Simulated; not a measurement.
Candidate structures of LaN, relaxed level by level: LaN (P4/nmm, No. 129, 4 atoms in the cell; start mp-1018049; a measured phase of this formula has another space group); LaN (P6₃mc, No. 186, 4 atoms in the cell; start mp-567290; a measured phase of this formula has another space group); LaN (model structure, Pm-3m, No. 221, 2 atoms in the cell); LaN (model structure, started from the GeS type, Pnma, No. 62, 8 atoms in the cell); LaN (model structure, started from the HgO type, Fm-3m, No. 225, 6 atoms in the cell); LaN (model structure, started from the zincblende type, F-43m, No. 216, 2 atoms in the cell). Levels: r²SCAN (plane waves, PAW), r²SCAN+rVV10 (PAW).

Rank the structures in energy at 0 K, level by level.

Lowest: r²SCAN, LaN (model structure, started from the GeS type, Pnma, No. 62, 8 atoms in the cell) (within 10 meV/atom of LaN (model structure, started from the HgO type, Fm-3m, No. 225, 6 atoms in the cell), too close to call); r²SCAN+rVV10, LaN (model structure, started from the GeS type, Pnma, No. 62, 8 atoms in the cell) (within 10 meV/atom of LaN (model structure, started from the HgO type, Fm-3m, No. 225, 6 atoms in the cell), too close to call). Energies above the lowest of these candidates, meV/atom:

```csv
structure,r²SCAN,r²SCAN+rVV10
"LaN (model structure, started from the GeS type, Pnma, No. 62, 8 atoms in the cell)",0,0
"LaN (model structure, started from the HgO type, Fm-3m, No. 225, 6 atoms in the cell)",0,0
"LaN (P6₃mc, No. 186, 4 atoms in the cell; start mp-567290; a measured phase of this formula has another space group)",15,46
"LaN (model structure, started from the zincblende type, F-43m, No. 216, 2 atoms in the cell)",81,116
"LaN (P4/nmm, No. 129, 4 atoms in the cell; start mp-1018049; a measured phase of this formula has another space group)",117,114
"LaN (model structure, Pm-3m, No. 221, 2 atoms in the cell)",588,556
```

The HgO-type start relaxed to rock salt, the known structure of LaN, and the GeS-type start relaxed to very nearly the same structure. Their tie is thus rock salt reached twice, not two competing polymorphs.

Static-lattice energies; unlike cells have unlike k meshes, which leaves some meV/atom of uncertainty, and other structures than these can lie lower.

Note: the relaxation could not lower the start's symmetry, so the cell can be a saddle point above a distorted one.

A model structure was made by putting elements into a prototype or built by hand; apart from the two that became rock salt, it need not be a known phase, and can be a saddle point held by its symmetry.

A start named mp-… is a Materials Project structure, which need not be a measured phase.
